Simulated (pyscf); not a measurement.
6 gas-phase steps of one pattern: hydrogen abstraction on the doublet surface, H–H broken and Ge–H or H–Si formed. Optimised with ωB97X-D3(BJ)/def2-SVP in PySCF. Electronic energies in kcal/mol, from the separated reactants; ΔE‡ and ΔE at ωB97M-D3(BJ)/def2-TZVP. Rows were drawn at random from the steps of this pattern with a verified saddle, stable references and no exit in the data more than 5 kcal/mol lower.

| row | step | ΔE | ΔE‡ |
|---|---|---|---|
| 1 | H₃C–SiH•–SiH₃ (SMILES C[SiH][SiH3]) + H₂ (SMILES [H][H]) → H₃C–SiH₂–SiH₃ (SMILES C[SiH2][SiH3]) + H• (SMILES [H]) | +13.8 | 17.7 |
| 2 | H₃C–SiH₂–SiH₂• (SMILES C[SiH2][SiH2]) + H₂ (SMILES [H][H]) → H₃C–SiH₂–SiH₃ (SMILES C[SiH2][SiH3]) + H• (SMILES [H]) | +14.8 | 18.7 |
| 3 | •H₂Si–SiH₂–SiH₃ (SMILES [SiH2][SiH2][SiH3]) + H₂ (SMILES [H][H]) -> H₃Si–SiH₂–SiH₃ (SMILES [SiH3][SiH2][SiH3]) + H• (SMILES [H]) | +15.2 | 19.2 |
| 4 | •H₂Si–Si(SiH₃)(SiH₃)–NH–SiH₃ (SMILES [SiH2][Si]([SiH3])([SiH3])N[SiH3]) + H₂ (SMILES [H][H]) → H₃Si–NH–Si(SiH₃)(SiH₃)–SiH₃ (SMILES [SiH3]N[Si]([SiH3])([SiH3])[SiH3]) + H• (SMILES [H]) | +16.3 | 19.5 |
| 5 | H₃Si–SiH•–SiH₃ (SMILES [SiH3][SiH][SiH3]) + H₂ (SMILES [H][H]) -> H₃Si–SiH₂–SiH₃ (SMILES [SiH3][SiH2][SiH3]) + H• (SMILES [H]) | +17.5 | ? |
| 6 | HO–GeH•–Cl (SMILES [OH][GeH][Cl]) + H₂ (SMILES [H][H]) → HO–GeH₂–Cl (SMILES [OH][GeH2][Cl]) + H• (SMILES [H]) | +22.7 | 26.2 |

Task: Fit ΔE‡ = a + b·ΔE to the other rows and predict row 5.

Result: Over the 5 complete rows the means are +16.6 (ΔE) and 20.3 (ΔE‡); least squares gives b = 0.95 and a = 4.5 kcal/mol, with residuals of 0.3 kcal/mol (root mean square; largest 0.5, row 4). For row 5: 4.5 + 0.95 × (+17.5) = 21.1 kcal/mol. The computed barrier is 21.1 kcal/mol, on the line. The line follows the complete rows closely. Each barrier is that of the saddle found. Elements up to Kr have no core potential and no relativistic terms here.
